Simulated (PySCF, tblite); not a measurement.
Isomers of [C5H14P]+ (charge +1). Level: GFN2-xTB in tblite, geometry and Hessian alike; calculated harmonic values, unscaled, isolated species. Against measured fundamentals such values can be off by several per cent, at times by over 20. Modes of hydrogen on phosphorus can be 10 to 20 % off. One conformer each.

Electronic energies: PBE0/pcSseg-1 single points on the GFN2-xTB geometries (PySCF, gas phase).

```json
{"SMILES": "C[PH2+]C(C)(C)C", "electronic energy, lowest = 0 (kcal/mol)": "10.8"}
{"SMILES": "CCCC[PH2+]C", "electronic energy, lowest = 0 (kcal/mol)": "14.5"}
{"SMILES": "CCC[PH2+]CC", "electronic energy, lowest = 0 (kcal/mol)": "14.4"}
{"SMILES": "CCC[PH+](C)C", "electronic energy, lowest = 0 (kcal/mol)": "0.0"}
{"SMILES": "CC[C@H](C)[PH2+]C", "electronic energy, lowest = 0 (kcal/mol)": "13.3"}
```

**Question.** How do GFN2-xTB zero-point energies change the relative energies?

**Answer.** 
```json
{"SMILES": "CCC[PH+](C)C", "ZPE (kcal/mol)": "110.1", "of it from modes above 1550 cm⁻¹": "59.2", "electronic (kcal/mol)": "0.0", "with ZPE, lowest = 0 (kcal/mol)": "0.0", "lowest mode (cm⁻¹)": "74", "rings": "0"}
{"SMILES": "C[PH2+]C(C)(C)C", "ZPE (kcal/mol)": "109.4", "of it from modes above 1550 cm⁻¹": "58.8", "electronic (kcal/mol)": "10.8", "with ZPE, lowest = 0 (kcal/mol)": "10.1", "lowest mode (cm⁻¹)": "47", "rings": "0"}
{"SMILES": "CC[C@H](C)[PH2+]C", "ZPE (kcal/mol)": "110.0", "of it from modes above 1550 cm⁻¹": "58.5", "electronic (kcal/mol)": "13.3", "with ZPE, lowest = 0 (kcal/mol)": "13.2", "lowest mode (cm⁻¹)": "78", "rings": "0"}
{"SMILES": "CCC[PH2+]CC", "ZPE (kcal/mol)": "110.3", "of it from modes above 1550 cm⁻¹": "58.4", "electronic (kcal/mol)": "14.4", "with ZPE, lowest = 0 (kcal/mol)": "14.6", "lowest mode (cm⁻¹)": "63", "rings": "0"}
{"SMILES": "CCCC[PH2+]C", "ZPE (kcal/mol)": "110.1", "of it from modes above 1550 cm⁻¹": "58.2", "electronic (kcal/mol)": "14.5", "with ZPE, lowest = 0 (kcal/mol)": "14.6", "lowest mode (cm⁻¹)": "55", "rings": "0"}
```

The zero-point energies span 0.9 kcal/mol, from `C[PH2+]C(C)(C)C` to `CCC[PH2+]CC`. The order is unchanged, ties at the printed digit aside.

**Question.** And how do the electronic energies of GFN2-xTB itself compare?

**Answer.** `CCC[PH+](C)C` 0.0; `C[PH2+]C(C)(C)C` 5.3; `CC[C@H](C)[PH2+]C` 7.5; `CCC[PH2+]CC` 8.9; `CCCC[PH2+]C` 8.8 kcal/mol, lowest = 0. Against the energies above, taken from the same isomer `CCC[PH+](C)C`, the largest difference is 5.8 kcal/mol.

**Question.** What do entropy and thermal enthalpy add at 298.15 K and 1 bar (rigid rotor, harmonic oscillator, one conformer each)?

**Answer.** 
```csv
SMILES,point group,symmetry number,S (cal/(mol K)),H − H(0) (kcal/mol),ZPE + H − H(0) − TS (kcal/mol)
CCC[PH+](C)C,C1,1,93.5,6.61,88.8
C[PH2+]C(C)(C)C,Cs,1,93.4,6.69,88.2
CC[C@H](C)[PH2+]C,C1,1,92.2,6.46,89.0
CCC[PH2+]CC,C1,1,93.8,6.45,88.8
CCCC[PH2+]C,C1,1,93.1,6.40,88.8
```

Wall-clock times with 20 atoms in the input, where recorded: PBE0/pcSseg-1 NMR shielding in PySCF (5 runs), 20 to 95 s each. They ran on one thread of Arm Neoverse N1 or Arm Neoverse V2 (where recorded). Each time covers all that its run computed. Some hosts were shared, so the times are rough.
